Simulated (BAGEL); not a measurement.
# CHClFN (SMILES [H]/N=C(/F)Cl): HF/6-31G(d) (density fitting with qzvpp-jkfit, spherical functions)

What is the vertical ionisation energy of CHClFN at HF/6-31G* (density fitting with qzvpp-jkfit, spherical functions)? 

Program for the calculation: BAGEL 1.2.2.

**1. The molecule**

CHClFN: 5 atoms, total charge 0, spin state singlet. SMILES: `[H]/N=C(/F)Cl`. Geometry: relaxed at PBE0-D4/def2-TZVP.

Bond lengths: N1–C2 1.237 Å, C2–F3 1.314 Å, C2–Cl4 1.729 Å, N1–H5 1.013 Å. Angles: N1–C2–F3 121.4°, N1–C2–Cl4 128.7°, F3–C2–Cl4 110.0°, C2–N1–H5 112.7°.

**2. A single-point energy at HF/6-31G(d) (density fitting with qzvpp-jkfit, spherical functions)**

hf.json reads:

```json
{ "bagel" : [

{
  "title" : "molecule",
  "basis" : "6-31gs.json",
  "df_basis" : "qzvpp-jkfit",
  "angstrom" : true,
  "geometry" : [
    { "atom" : "N", "xyz" : [       0.321100,       0.940500,       0.274400 ] },
    { "atom" : "C", "xyz" : [       0.137900,      -0.274600,       0.128500 ] },
    { "atom" : "F", "xyz" : [       0.810300,      -1.157400,       0.832100 ] },
    { "atom" : "Cl", "xyz" : [      -0.953500,      -1.081700,      -0.943200 ] },
    { "atom" : "H", "xyz" : [      -0.266000,       1.499600,      -0.333300 ] }
  ]
},

{ "title" : "hf" },

{ "title" : "print", "file" : "orbitals.molden", "orbitals" : true }

]}
```

The basis set 6-31G* is read from a file made from the Basis Set Exchange's data (not shown).

Started as:

```
$ BAGEL_NUM_THREADS=1 BAGEL hf.json > hf.out
```

What it wrote:

```text
* using 1 threads per process

  ===============================================================
  ===============================================================

  *** Geometry ***

  { "atom" : "N", "xyz" : [      0.606791,      1.777287,      0.518541 ] },
  { "atom" : "C", "xyz" : [      0.260593,     -0.518919,      0.242830 ] },
  { "atom" : "F", "xyz" : [      1.531245,     -2.187169,      1.572441 ] },
  { "atom" : "Cl", "xyz" : [     -1.801854,     -2.044117,     -1.782390 ] },
  { "atom" : "H", "xyz" : [     -0.502667,      2.833833,     -0.629846 ] },

  Number of auxiliary basis functions:      375

  Since a DF basis is specified, we compute 2- and 3-index integrals:
    o Being stored without compression. Storage requirement is 0.012 GB

  Number of basis functions:       62
  Number of electrons      :       40

    * METHOD: MOLECULE                             0.10

  *** RHF ***

  === Nuclear Repulsion ===
   151.8811509538

      * DIIS with orbital gradients will be used.

  === RHF iteration (6-31gs.json) ===
      0       -651.58173542          0.02695484           0.02
      1       -651.69582025          0.01976606           0.02
      2       -651.78441360          0.00195695           0.02
      3       -651.78672704          0.00085550           0.02
      4       -651.78709884          0.00031103           0.02
      5       -651.78719233          0.00014641           0.02
      6       -651.78720811          0.00004908           0.02
      7       -651.78720988          0.00001400           0.02
      8       -651.78720997          0.00000618           0.02
      9       -651.78720998          0.00000249           0.02
     10       -651.78720999          0.00000082           0.02
     11       -651.78720999          0.00000028           0.02
     12       -651.78720999          0.00000013           0.02
     13       -651.78720999          0.00000005           0.02
     14       -651.78720999          0.00000001           0.02
     15       -651.78720999          0.00000001           0.02
    * SCF iteration converged.

    * Permanent dipole moment:
           (    0.540173,    -0.118015,     0.546638) a.u.

    * METHOD: HF                                   0.38

    * METHOD: PRINT                                0.01

  ===============================================================
```

Wall time 0.62 s (1 thread of Arm Neoverse V2, shared host).

**3. The doublet cation, same level**

job.json reads:

```json
{ "bagel" : [

{
  "title" : "molecule",
  "basis" : "6-31gs.json",
  "df_basis" : "qzvpp-jkfit",
  "angstrom" : true,
  "geometry" : [
    { "atom" : "N", "xyz" : [    0.321100,    0.940500,    0.274400 ] },
    { "atom" : "C", "xyz" : [    0.137900,   -0.274600,    0.128500 ] },
    { "atom" : "F", "xyz" : [    0.810300,   -1.157400,    0.832100 ] },
    { "atom" : "Cl", "xyz" : [   -0.953500,   -1.081700,   -0.943200 ] },
    { "atom" : "H", "xyz" : [   -0.266000,    1.499600,   -0.333300 ] }
  ]
},
{
  "title" : "uhf",
  "charge" : 1,
  "nopen" : 1
},
{
  "title" : "print",
  "file" : "orbitals.molden",
  "orbitals" : true
}

]}
```

The basis set 6-31G* is read from a file made from the Basis Set Exchange's data (not shown).

Started as:

```
$ BAGEL_NUM_THREADS=1 BAGEL job.json > job.out
```

What it wrote:

```text
* using 1 threads per process

  ===============================================================
  ===============================================================

  *** Geometry ***

  { "atom" : "N", "xyz" : [      0.606791,      1.777287,      0.518541 ] },
  { "atom" : "C", "xyz" : [      0.260593,     -0.518919,      0.242830 ] },
  { "atom" : "F", "xyz" : [      1.531245,     -2.187169,      1.572441 ] },
  { "atom" : "Cl", "xyz" : [     -1.801854,     -2.044117,     -1.782390 ] },
  { "atom" : "H", "xyz" : [     -0.502667,      2.833833,     -0.629846 ] },

  Number of auxiliary basis functions:      375

  Since a DF basis is specified, we compute 2- and 3-index integrals:
    o Being stored without compression. Storage requirement is 0.012 GB

  Number of basis functions:       62
  Number of electrons      :       40

    * METHOD: MOLECULE                             0.10

  *** Open-shell HF ***

  === Nuclear Repulsion ===
   151.8811509538

      * DIIS with orbital gradients will be used.

  === UHF iteration (6-31gs.json) ===
      0       -651.13959852          0.05415149           0.04
      1       -651.23388066          0.04557054           0.04
      2       -651.27824010          0.03594108           0.04
      3       -651.36892230          0.00466606           0.04
      4       -651.37477820          0.00329565           0.04
      5       -651.38295161          0.00338421           0.04
      6       -651.38976765          0.00291727           0.04
      7       -651.39982032          0.00344830           0.04
      8       -651.39997745          0.00145599           0.04
      9       -651.40140432          0.00054114           0.04
     10       -651.40166392          0.00031560           0.04
     11       -651.40170297          0.00012719           0.04
     12       -651.40174388          0.00004108           0.04
     13       -651.40176225          0.00002443           0.04
     14       -651.40177551          0.00001387           0.04
     15       -651.40177831          0.00000861           0.04
     16       -651.40177938          0.00000523           0.04
     17       -651.40177967          0.00000190           0.04
     18       -651.40177969          0.00000067           0.04
     19       -651.40177969          0.00000031           0.04
     20       -651.40177969          0.00000020           0.04
     21       -651.40177969          0.00000016           0.04
     22       -651.40177969          0.00000013           0.04
     23       -651.40177969          0.00000011           0.04
     24       -651.40177969          0.00000010           0.04
     25       -651.40177969          0.00000009           0.04
     26       -651.40177969          0.00000006           0.04
     27       -651.40177969          0.00000004           0.04
     28       -651.40177969          0.00000003           0.04
     29       -651.40177969          0.00000002           0.04
     30       -651.40177969          0.00000002           0.04
     31       -651.40177969          0.00000001           0.04
     32       -651.40177969          0.00000001           0.04
    * SCF iteration converged.

    * S^2 (UHF) is 0.8056

    * Permanent dipole moment:
           (    0.101203,    -1.629098,     0.152890) a.u.

    * METHOD: UHF                                  1.36

    * METHOD: PRINT                                0.01

  ===============================================================
```

It took 1.6 s on 1 thread of Arm Neoverse V2, shared host.

**4. Summary of results**

At HF/6-31G* (density fitting with qzvpp-jkfit, spherical functions):

| quantity | value |
| --- | --- |
| singlet CHClFN: total energy | -651.78721 Eh |
| singlet CHClFN: dipole moment | 1.98 D |
| singlet CHClFN: HOMO energy | -12.27 eV |
| singlet CHClFN: LUMO energy | 4.33 eV |
| singlet CHClFN: HOMO–LUMO gap | 16.61 eV |
| doublet cation: total energy | -651.40178 Eh |
| doublet cation: ⟨S²⟩ | 0.806 |
| vertical ionisation energy (to the doublet cation) | 10.488 eV |

In words: Removing an electron at fixed nuclei costs 10.49 eV (242 kcal/mol). −ε(HOMO) before ionisation, 12.27 eV, is 1.79 eV above this ionisation energy.
